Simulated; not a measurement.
What a trial cell of SrP relaxes into

Theory: DFT PBE, scalar-relativistic, plane waves, PAW. Cutoff 420 eV, Γ-centred k mesh, Gaussian smearing, no spin polarisation in the final step.

The start puts SrP on the AuCd (B19) structure type (Pmma, No. 51), with Sr in place of Cd, P in place of Au, at a guessed volume.

```
Sr P
1.0
     5.50707    0.00000    0.00000
     0.00000    3.64438    0.00000
     0.00000    0.00000    5.62276
Sr P
2 2
Direct
  0.75000 0.00000 0.68700
  0.25000 0.00000 0.31300
  0.75000 0.50000 0.18800
  0.25000 0.50000 0.81200
```

Cell and atoms relax at zero pressure; the relaxation can't lower the symmetry of the start. After a coarse first stage the cell is made exact in the group found at 0.06 Å.

The zero of energy is the elements' standard structures at the same level; no fitted shifts are applied.

Which crystal results?

It ends in P4/mmm (No. 123). Conventional cell: a = 3.910 Å, c = 3.290 Å. Around Sr lie 8 P at 3.22 Å, 2 Sr at 3.29 Å and 4 Sr at 3.91 Å; P is coordinated by 8 Sr at 3.22 Å, 2 P at 3.29 Å and 4 P at 3.91 Å.

Space group P4/mmm (No. 123). a = 3.910 Å, b = 3.910 Å, c = 3.290 Å, α = 90.00°, β = 90.00°, γ = 90.00°
```json
{"atom": "Sr", "site": "1a", "symmetry": "4/mmm", "x": "0.0000", "y": "0.0000", "z": "0.0000"}
{"atom": "P", "site": "1d", "symmetry": "4/mmm", "x": "0.5000", "y": "0.5000", "z": "0.5000"}
```

What are its volume, energy, density and gap?

The volume per atom is 25.15 Å³. The density is 3.92 g/cm³ and the energy over the elements is -0.74 eV/atom. The gap on the 16×16×16 mesh is 0 eV (a metal).

The final run used a 16×16×16 mesh on its 2-atom cell and 0.10 eV smearing. For metals, differences of a few meV/atom aren't resolved. A later test with randomly moved atoms came back to it.

Cost: 5 runs of about 6.6 core-minutes in all, on Intel Xeon Platinum 8488C (Sapphire Rapids) (shared hosts).